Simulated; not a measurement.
Input file:

```yaml
crystal:
  periodic: [false, false, false]
  atoms:
    - {symbol: Al, position_ang: [0.000000, -0.236015, 3.200388]}
    - {symbol: Na, position_ang: [0.000000, 0.146957, -3.999634]}
    - {symbol: H, position_ang: [0.000000, 2.965992, 5.555154]}
basis:
  gaussian: {orbitals: cc-pVDZ}
magnetization: {spin_polarized: false, initial_magnetization: 1}
correlation: {method: fic_mrcisd_q, electrons: outside_noble_gas, active_space: {window: {electrons: 3, orbitals: 3}}}
```

```sh
$ dft run in.yaml --threads 1 --pin off --events-out ev --progress --plain --max-ram 2393MiB
```

The program prints:

```
394 factors; integrals over basis functions are off by at most 2.2e-4 eV
mean field evaluation 1: about -10995.9417 eV, gradient 1.0e1 eV
mean field evaluation 2: about -10995.9420 eV, gradient 1.0e1 eV
mean field evaluation 4: about -10997.6138 eV, gradient 1.2e0 eV
mean field evaluation 8: about -10997.6359 eV, gradient 6.4e-4 eV
mean field evaluation 16: about -10997.5185 eV, gradient 6.9e-4 eV
mean field evaluation 32: about -10997.4894 eV, gradient 3.6e-1 eV
mean field -10997.63588461 eV, -404.1556642942 hartree, gradient 3.0e-6 eV, S^2 0.750000; 2 other end points of the search recorded, 0 dependent functions left out
reference -10997.63588461 eV, -404.1556642942 hartree; 13, 12 occupied and 28, 29 virtual orbitals, 394 factors
state -10999.58901130 eV, -404.2274403760 hartree
contracted CI cycle   1: correlation 0.00000000 eV, 0.0000000000 hartree, residual 5.48e0 eV
contracted CI cycle   2: correlation -1.30899037 eV, -0.0481045088 hartree, residual 1.07e0 eV
contracted CI cycle   3: correlation -1.36199653 eV, -0.0500524494 hartree, residual 4.17e-1 eV
contracted CI cycle   4: correlation -1.36710173 eV, -0.0502400619 hartree, residual 1.40e-1 eV
contracted CI cycle   5: correlation -1.36785236 eV, -0.0502676471 hartree, residual 4.08e-2 eV
contracted CI cycle   6: correlation -1.36790263 eV, -0.0502694944 hartree, residual 1.12e-2 eV
contracted CI cycle   7: correlation -1.36790816 eV, -0.0502696975 hartree, residual 5.47e-3 eV
contracted CI cycle   8: correlation -1.36790952 eV, -0.0502697476 hartree, residual 3.13e-3 eV
contracted CI cycle   9: correlation -1.36791014 eV, -0.0502697703 hartree, residual 1.33e-3 eV
contracted CI cycle  10: correlation -1.36791022 eV, -0.0502697732 hartree, residual 5.66e-4 eV
state -10999.58901130 eV, -404.2274403760 hartree; corrected -11001.05705511 eV, -404.2813899910 hartree
Total energy: -11001.05705511 eV, -404.2813899910 hartree
```

Natural occupations: 1.3884 1.0001 0.6115.

For the same geometry and basis full CI lies 63.6 meV higher.

Ran on 1 thread of Arm Neoverse N1, shared host: 1.5 s wall, 0.18 GiB peak host memory.
